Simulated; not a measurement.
Consider the hydrogenolysis of a C–S bond: `C=C(O)SCF` + H₂ → `CF` + `C=C(O)S`.

Gas-phase electronic energies from the program, PBE0-D4/def2-TZVP geometries. CBS: MP2 limit from def2 TZ/QZ plus the TZ coupled-cluster correction, frozen cores. This one scheme is used for every species. DFT in def2-TZVPP. One conformer a species, not always the lowest.

```tsv
level	ΔE (kcal/mol)
ωB97M-V	-10.9
SCS-MP2/def2-QZVPP	-12.1
```

Question: What does CCSD(T)/CBS give? (An estimate is asked.)

Answer: Computed: -11.5 kcal/mol. The listed levels differ from it by 0.6, -0.6 kcal/mol.

Largest T1 diagnostic among the species: 0.013.

In def2-TZVPP, CCSD(T) changes the Hartree–Fock value by +7.0 kcal/mol (the triples alone add +1.8 kcal/mol) and MP2 changes it by +8.4 kcal/mol. The D4 term adds +2.6 kcal/mol with B3LYP and +1.4 kcal/mol with PBE0; it sums over pairs of atoms, weighted by their polarisabilities, and B3LYP, whose exchange is more repulsive, gets the larger term. From PBE to PBE0 (25 % exact exchange), in def2-TZVPP and without D4, ΔE moves by −1.8 kcal/mol.

B3LYP here is the variant with VWN-RPA as its local correlation; programs differ in this.

CCSD(T)/CBS has its own doubt, a few kJ/mol and more with outer-core shells, so smaller differences from it don't rank the levels.

Wall times of runs on species here (2 to 11 atoms): PBE0-D4/def2-TZVPP single point (4 runs), 0.05 to 2.9 s each; CCSD(T)/def2-TZVPP single point (4 runs), 0.1 s to 2.3 min each. They ran on 2 to 4 threads of Arm Neoverse V1 or Intel Xeon Platinum 8488C (where recorded). Some hosts were shared, so the times are rough. The program was a development build.
